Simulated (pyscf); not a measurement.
Single points on ωB97X-D3(BJ)/def2-SVP structures (PySCF, gas phase).

PBE/def2-TZVP puts the barrier of HN=N–SiH₃ + H• → •N=NH + SiH₄ (substitution at Si; doublet surface; N–Si broken, H–Si formed) at -0.31 eV and the reaction energy at -1.94 eV, from the separated reactants, with HN=N–SiH₃ in its cis form. What do B3LYP-D3(BJ)/def2-TZVP, M06-2X/def2-TZVP, ωB97M-D3(BJ)/def2-TZVP give on the same structures?

B3LYP-D3(BJ): ΔE‡ = -0.14 eV, ΔE = -2.10 eV; M06-2X: ΔE‡ = 0.11 eV, ΔE = -1.90 eV; ωB97M-D3(BJ): ΔE‡ = 0.14 eV, ΔE = -2.00 eV. PBE's barrier lies under all of them, by 0.18 to 0.46 eV. Its reaction energy lies among theirs. Low barriers are usual for a GGA, whose delocalisation error favours stretched bonds. At PBE, B3LYP-D3(BJ) this geometry lies under the reactants; that is no barrier but a single point on another level's saddle; such a level's own saddle, if it has one, lies nearer that side and is low. From the product side, N≡N + H• + SiH₄ lies, by one bond made or cut, 2.23 eV under this saddle at ωB97M-D3(BJ). HN=N–SiH₃ lies 3.10 eV over its isomer H₂N–Si:–NH₂ [singlet] (electronic energy, ωB97M-D3(BJ)). One saddle was located; it need not be the lowest between these sides. The angle at the attacked Si is 174°.
